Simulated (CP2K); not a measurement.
**PBE/TZV2P-MOLOPT-PBE-GTH (core potential) run of N2H4 (hydrazine)**

Aim: the vertical ionisation energy of N2H4 (hydrazine) at PBE/TZV2P-MOLOPT-PBE-GTH (core potential), from 2 runs. 

The results are computed with CP2K 2026.2.

2 further runs of the same task are left out: 2 set aside as unsound or not needed.

## 1. The molecule

N2H4: 6 atoms, total charge 0, spin state singlet. As SMILES, `NN`. The coordinates come from a PBE0-D4/def2-TZVP relaxation. This is one conformer, not always the lowest.

Bond lengths: N1–N2 1.415 Å, N1–H3 1.014 Å, N1–H4 1.011 Å, N2–H5 1.014 Å, N2–H6 1.011 Å. Angles: N1–N2–H5 112.7°, N1–N2–H6 108.2°, N2–N1–H3 112.7°, N2–N1–H4 108.2°, H5–N2–H6 108.3°, H3–N1–H4 108.3°.

## 2. The energy at PBE/TZV2P-MOLOPT-PBE-GTH (core potential)

qs.inp

```
&GLOBAL
    PROJECT qs
    RUN_TYPE ENERGY
    PRINT_LEVEL MEDIUM
&END
&FORCE_EVAL
    METHOD QS
    &DFT
        BASIS_SET_FILE_NAME BASIS_MOLOPT_UZH
        POTENTIAL_FILE_NAME POTENTIAL_UZH
        &QS
            METHOD GPW
            EPS_DEFAULT 1.0E-10
        &END
        &MGRID
            CUTOFF 400
            REL_CUTOFF 50
            NGRIDS 4
        &END
        &POISSON
            PERIODIC NONE
            POISSON_SOLVER MULTIPOLE
        &END
        &SCF
            SCF_GUESS ATOMIC
            EPS_SCF 1.0E-06
            MAX_SCF 30
            &OT
                MINIMIZER CG
                PRECONDITIONER FULL_ALL
            &END
            &OUTER_SCF
                EPS_SCF 1.0E-06
                MAX_SCF 5
            &END
        &END
        &XC
            &XC_FUNCTIONAL PBE
            &END
        &END
        &PRINT
            &MOMENTS
                PERIODIC F
                REFERENCE COM
                MAX_MOMENT 1
            &END
            &MO_CUBES
                NLUMO 5
                NHOMO -1
                WRITE_CUBE F
            &END
            &HIRSHFELD OFF
            &END
        &END
    &END
    &SUBSYS
        &CELL
            ABC 8.5 9.5 8.6
            PERIODIC NONE
        &END
        &COORD
            N     -0.135100    -0.701700     0.195900
            N      0.447300     0.583800     0.089900
            H     -1.076200    -0.737600    -0.180500
            H      0.438700    -1.352200    -0.322700
            H      0.103900     1.104700    -0.709700
            H      0.221500     1.102900     0.927100
        &END
        &TOPOLOGY
            &CENTER_COORDINATES
            &END
        &END
        &KIND N
            BASIS_SET TZV2P-MOLOPT-PBE-GTH-q5
            POTENTIAL GTH-PBE-q5
        &END
        &KIND H
            BASIS_SET TZV2P-MOLOPT-PBE-GTH-q1
            POTENTIAL GTH-PBE-q1
        &END
    &END
&END
```

Started as:

```bash
$ OMP_NUM_THREADS=1 cp2k.psmp qs.inp > qs.out
```

Standard output:

```text
CP2K| version string:                                       CP2K version 2026.2
[...]
 GLOBAL| Method name                                                        CP2K
[...]
 GLOBAL| Run type                                                         ENERGY
[...]
 DFT| Spin restricted Kohn-Sham (RKS) calculation                            RKS
 DFT| Multiplicity                                                             1
[...]
 DFT| Charge                                                                   0
[...]
 FUNCTIONAL| PBE:
 QS| Method:                                                                 GPW
[...]
 QS| Density cutoff [a.u.]:                                                200.0
[...]
 QS| Relative density cutoff [a.u.]:                                        25.0
[...]
                             - Atoms:                                          6
[...]
                             - Spherical basis functions:                    114
[...]
 Number of electrons:                                                         14
[...]
     1 OT CG       0.15E+00    0.8     0.18039164       -20.3576578479 -2.04E+01
[...]
    19 OT CG       0.99E-01    0.9     0.00000086       -22.2375140900 -1.65E-10
  *** SCF run converged in    19 steps ***
[...]
  Overlap energy of the core charge distribution:               0.00000038745036
  Self energy of the core charge distribution:                -55.32023508795538
  Core Hamiltonian energy:                                     16.76562910595527
  Hartree energy:                                              22.84940058782291
  Exchange-correlation energy:                                 -6.53230908327262
  Total energy:                                               -22.23751408999947
[...]
                     Mulliken Population Analysis
 #  Atom  Element  Kind  Atomic population                           Net charge
       1     N        1          5.019133                             -0.019133
       2     N        1          5.018551                             -0.018551
       3     H        2          0.995161                              0.004839
       4     H        2          0.985801                              0.014199
       5     H        2          0.995828                              0.004172
       6     H        2          0.985525                              0.014475
 # Total charge                             14.000000                 -0.000000
[...]
  Dipole moment [Debye]
    X= -0.1322258E+01 Y=  0.4965561E+00 Z= -0.1206977E+01  Total=      1.8578827
[...]
 WARNING : did not converge in ot_eigensolver
 number of iterations          299  exceeded maximum
 current gradient / target gradient   2.2550530906644700E-004  /    1.0000000000000001E-005
[...]
 HOMO - LUMO gap [eV] :    6.324672
 ENERGY| Total FORCE_EVAL ( QS ) energy [hartree]            -22.237514089999472
[...]
```

Run time: 29 s. Hardware: 1 thread of Arm Neoverse V1, shared host; peak memory 0.61 GiB.

## 3. The doublet cation, same level

molecule.xyz

```xyz
6

N     -0.135100    -0.701700     0.195900
N      0.447300     0.583800     0.089900
H     -1.076200    -0.737600    -0.180500
H      0.438700    -1.352200    -0.322700
H      0.103900     1.104700    -0.709700
H      0.221500     1.102900     0.927100
```

gas.inp

```
&FORCE_EVAL
  METHOD QUICKSTEP
  &DFT
    BASIS_SET_FILE_NAME BASIS_MOLOPT_UZH
    POTENTIAL_FILE_NAME POTENTIAL_UZH
    CHARGE 1
    MULTIPLICITY 2
    LSD T
    &QS
      METHOD GPW
      EPS_DEFAULT 1.0E-10
    &END QS
    &MGRID
      CUTOFF 400
      REL_CUTOFF 50
      NGRIDS 4
    &END MGRID
    &POISSON
      PERIODIC NONE
      POISSON_SOLVER MULTIPOLE
    &END POISSON
    &SCF
      SCF_GUESS ATOMIC
      EPS_SCF 1.0E-06
      MAX_SCF 50
      &OT
        MINIMIZER CG
        PRECONDITIONER FULL_ALL
      &END OT
      &OUTER_SCF
        EPS_SCF 1.0E-06
        MAX_SCF 5
      &END OUTER_SCF
    &END SCF
    &XC
      &XC_FUNCTIONAL PBE
      &END XC_FUNCTIONAL
    &END XC
    &PRINT
      &MOMENTS
        PERIODIC F
        REFERENCE COM
        MAX_MOMENT 1
      &END MOMENTS
      &MO_CUBES
        NLUMO 3
        NHOMO -1
        WRITE_CUBE F
      &END MO_CUBES
      &HIRSHFELD OFF
      &END HIRSHFELD
    &END PRINT
  &END DFT
  &SUBSYS
    &CELL
      ABC 8.5 9.5 8.6
      PERIODIC NONE
    &END CELL
    &TOPOLOGY
      COORD_FILE_NAME molecule.xyz
      COORD_FILE_FORMAT XYZ
      &CENTER_COORDINATES
      &END CENTER_COORDINATES
    &END TOPOLOGY
    &KIND N
      BASIS_SET TZV2P-MOLOPT-PBE-GTH-q5
      POTENTIAL GTH-PBE-q5
    &END KIND
    &KIND H
      BASIS_SET TZV2P-MOLOPT-PBE-GTH-q1
      POTENTIAL GTH-PBE-q1
    &END KIND
  &END SUBSYS
&END FORCE_EVAL

&GLOBAL
  PROJECT gas
  RUN_TYPE ENERGY
  PRINT_LEVEL MEDIUM
&END GLOBAL
```

Started as:

```bash
$ OMP_NUM_THREADS=1 cp2k.psmp -i gas.inp -o gas.out
```

Standard output, shortened:

```text
CP2K| version string:                                       CP2K version 2026.2
[...]
 GLOBAL| Method name                                                        CP2K
[...]
 GLOBAL| Run type                                                         ENERGY
[...]
 DFT| Spin unrestricted (spin-polarized) Kohn-Sham calculation               UKS
 DFT| Multiplicity                                                             2
[...]
 DFT| Charge                                                                   1
[...]
 FUNCTIONAL| PBE:
 QS| Method:                                                                 GPW
[...]
 QS| Density cutoff [a.u.]:                                                200.0
[...]
 QS| Relative density cutoff [a.u.]:                                        25.0
[...]
                             - Atoms:                                          6
[...]
                             - Spherical basis functions:                    114
[...]
 Number of electrons:                                                          7
[...]
     1 OT CG       0.15E+00    1.4     0.08636398       -20.1713242053 -2.02E+01
[...]
    41 OT CG       0.28E+00    1.4     0.00000096       -21.8812497211 -2.59E-10
  *** SCF run converged in    41 steps ***
[...]
  Overlap energy of the core charge distribution:               0.00000038745036
  Self energy of the core charge distribution:                -55.32023508795538
  Core Hamiltonian energy:                                     16.40916423409828
  Hartree energy:                                              23.22793523211681
  Exchange-correlation energy:                                 -6.19811448676102
  Total energy:                                               -21.88124972105096
[...]
                     Mulliken Population Analysis
 #  Atom  Element  Kind  Atomic population (alpha,beta) Net charge  Spin moment
       1     N        1         2.597692     2.144762     0.257546     0.452930
       2     N        1         2.597189     2.144486     0.258325     0.452703
       3     H        2         0.447357     0.435027     0.117616     0.012331
       4     H        2         0.455174     0.420280     0.124546     0.034894
[...]
  Dipole moment [Debye]
    X= -0.1297684E+01 Y=  0.4887111E+00 Z= -0.1185781E+01  Total=      1.8245269
[...]
 HOMO - LUMO gap [eV] :    0.256354
 ENERGY| Total FORCE_EVAL ( QS ) energy [hartree]            -21.881249721050960
[...]
```

Run time: 95 s. Hardware: 1 thread of Arm Neoverse V1, shared host; peak memory 0.77 GiB.

## 4. Results

Level: PBE/TZV2P-MOLOPT-PBE-GTH (core potential).

| quantity | value |
| --- | --- |
| singlet N2H4: total energy | -22.23751 Eh |
| singlet N2H4: dipole moment | 1.86 D |
| singlet N2H4: HOMO energy | -5.62 eV |
| singlet N2H4: LUMO energy | 0.70 eV |
| singlet N2H4: HOMO–LUMO gap | 6.32 eV |
| doublet cation: total energy | -21.88125 Eh |
| doublet cation: HOMO energy (highest over α and β) | -14.07 eV |
| doublet cation: LUMO energy (lowest over α and β) | -13.81 eV |
| doublet cation: ⟨S²⟩ | 0.754 |
| vertical ionisation energy (to the doublet cation) | 9.694 eV |

In words: The vertical ionisation energy comes to 9.69 eV (935 kJ/mol). −ε(HOMO) before ionisation, 5.62 eV, is 4.07 eV below this ionisation energy.
